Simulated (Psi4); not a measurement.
# H2S2 (SMILES SS): TPSS/cc-pVTZ (sweep point 6)

What is the vertical electron affinity of H2S2 at TPSS/cc-pVTZ (sweep point 6)? 

The results are computed with Psi4 1.11.

4 further runs of the same task are left out: 4 set aside as unsound or not needed.

### 1 The system as given

H2S2 has 4 atoms, charge 0, and is taken as a singlet. SMILES: `SS`. The coordinates come from a PBE0-D4/def2-TZVP relaxation.

Bond lengths: S1–S2 2.046 Å, S1–H3 1.347 Å, S2–H4 1.347 Å. Angles: S1–S2–H4 98.6°, S2–S1–H3 98.6°.

### 2 A single-point energy at TPSS/cc-pVTZ (sweep point 6)

Contents of input.in:

```
memory 1600 MB

molecule mol {
  S      1.48245235    -1.49139075     0.31499845
  S      0.11379931     2.11944123     0.12729195
  H     -0.42598206    -2.55602466     1.61926852
  H     -1.17028849     1.92799308    -2.06159672
  units au
  symmetry c1
}

set basis cc-pVTZ
set puream true
set scf_type pk
set dft_radial_points 99
set dft_spherical_points 590

e_tot = energy("tpss")
```

Command:

```bash
$ psi4 -n 1 input.in input.out
```

input.out:

```text
[...]
  Running in c1 symmetry.
[...]
  Nuclear repulsion =   85.443143548822533
[...]
  Multiplicity = 1
[...]
  Nalpha       = 17
  Nbeta        = 17
[...]
    Number of basis functions: 96
[...]
   @RKS iter   1:  -797.60255231049416   -6.43815e-02   4.18749e-03 DIIS/ADIIS
[...]
   @RKS iter   8:  -797.66917091425103   -7.86918e-09   3.49450e-07 DIIS
[...]
    Orbital Energies [Eh]
    ---------------------
    Doubly Occupied:
       1A    -88.415732     2A    -88.415729     3A     -7.771535
       4A     -7.771487     5A     -5.754514     6A     -5.754276
       7A     -5.749618     8A     -5.749570     9A     -5.741936
      10A     -5.741936    11A     -0.753604    12A     -0.622015
      13A     -0.423460    14A     -0.375225    15A     -0.329232
      16A     -0.236357    17A     -0.235450
[...]
  @RKS Final Energy:  -797.66917091425103
   => Energetics <=
    Nuclear Repulsion Energy =             85.4431435488225333
    One-Electron Energy =               -1271.0565690707439899
    Two-Electron Energy =                 440.0799012721690815
    DFT Exchange-Correlation Energy =     -52.1356466644986156
    Empirical Dispersion Energy =           0.0000000000000000
    VV10 Nonlocal Energy =                  0.0000000000000000
    Total Energy =                       -797.6691709142510263
[...]
 Multipole Moments:
 ------------------------------------------------------------------------------------
     Multipole            Electronic (a.u.)      Nuclear  (a.u.)        Total (a.u.)
 ------------------------------------------------------------------------------------
 L = 1.  Multiply by 2.5417464519 to convert [e a0] to [Debye]
 Dipole X            :          1.1077764           -1.5340099           -0.4262335
 Dipole Y            :          0.4358488           -0.6035486           -0.1676998
 Dipole Z            :          0.3069569           -0.4250601           -0.1181031
 Magnitude           :                                                    0.4730186
[...]
```

Wall time 29 s (1 thread of Intel Xeon at 2.70GHz, shared host); peak memory 1 GiB.

### 3 The doublet anion at the same level

Contents of calc.in:

```
memory 1600 mb

molecule {
  -1 2
  S      1.48245235    -1.49139075     0.31499845
  S      0.11379931     2.11944123     0.12729195
  H     -0.42598206    -2.55602466     1.61926852
  H     -1.17028849     1.92799308    -2.06159672
  units bohr
  symmetry c1
}

set globals {
  basis                cc-pVTZ
  reference            uks
  puream               true
  scf_type             pk
  dft_radial_points    99
  dft_spherical_points 590
  maxiter              100
}

energy_value, wavefunction = energy('tpss', return_wfn=True)
```

Command:

```bash
$ psi4 calc.in calc.out -n 1
```

calc.out:

```text
[...]
  Running in c1 symmetry.
[...]
  Nuclear repulsion =   85.443143548822533
[...]
  Multiplicity = 2
[...]
  Nalpha       = 18
  Nbeta        = 17
[...]
    Number of basis functions: 96
[...]
   @UKS iter   1:  -797.41698638281684    1.21184e-01   6.38602e-03 DIIS/ADIIS
[...]
   @UKS iter   9:  -797.62368636839938   -6.21292e-08   8.83416e-07 DIIS
[...]
   @S^2 Observed:                7.528156340E-01
[...]
    Orbital Energies [Eh]
    ---------------------
    Alpha Occupied:
       1A    -88.145187     2A    -88.145184     3A     -7.504537
       4A     -7.504490     5A     -5.486383     6A     -5.486217
       7A     -5.482896     8A     -5.482777     9A     -5.476301
      10A     -5.476300    11A     -0.506231    12A     -0.380319
      13A     -0.183658    14A     -0.140203    15A     -0.091202
      16A     -0.002240    17A     -0.001148    18A      0.150767
    Alpha Virtual:
      19A      0.188897    20A      0.203958    21A      0.347101
      22A      0.387974    23A      0.409758    24A      0.417638
      25A      0.451957    26A      0.456927    27A      0.471045
[...]
  @UKS Final Energy:  -797.62368636839938
   => Energetics <=
    Nuclear Repulsion Energy =             85.4431435488225333
    One-Electron Energy =               -1279.7312124124707680
    Two-Electron Energy =                 449.0720503257747396
    DFT Exchange-Correlation Energy =     -52.4076678305257957
    Empirical Dispersion Energy =           0.0000000000000000
    VV10 Nonlocal Energy =                  0.0000000000000000
    Total Energy =                       -797.6236863683993761
[...]
 Multipole Moments:
 ------------------------------------------------------------------------------------
     Multipole            Electronic (a.u.)      Nuclear  (a.u.)        Total (a.u.)
 ------------------------------------------------------------------------------------
 L = 1.  Multiply by 2.5417464519 to convert [e a0] to [Debye]
 Dipole X            :          1.2777765           -1.5340099           -0.2562334
 Dipole Y            :          0.5027291           -0.6035486           -0.1008195
 Dipole Z            :          0.3540628           -0.4250601           -0.0709972
 Magnitude           :                                                    0.2843602
[...]
```

Wall time 43 s (1 thread of Intel Xeon at 2.70GHz, shared host); peak memory 1 GiB.

### 4 Results

At TPSS/cc-pVTZ (sweep point 6):

| quantity | value |
| --- | --- |
| singlet H2S2: total energy | -797.66917 Eh |
| singlet H2S2: dipole moment | 1.20 D |
| singlet H2S2: HOMO energy | -6.41 eV |
| singlet H2S2: LUMO energy | -1.72 eV |
| singlet H2S2: HOMO–LUMO gap | 4.68 eV |
| doublet anion: total energy | -797.62369 Eh |
| doublet anion: HOMO energy (highest over α and β) | 4.10 eV |
| doublet anion: LUMO energy (lowest over α and β) | 5.07 eV |
| doublet anion: ⟨S²⟩ | 0.753 |
| vertical electron affinity (to the doublet anion) | -1.238 eV |

In words: The anion lies 1.24 eV (29 kcal/mol) above the neutral: the electron isn't bound at this level, and such a value depends on the basis. Without diffuse functions anions come out too high. The HOMO (doublet anion) lies at positive energy, 4.10 eV, as semi-local functionals often give for anions; only total energies tell whether the electron is bound.
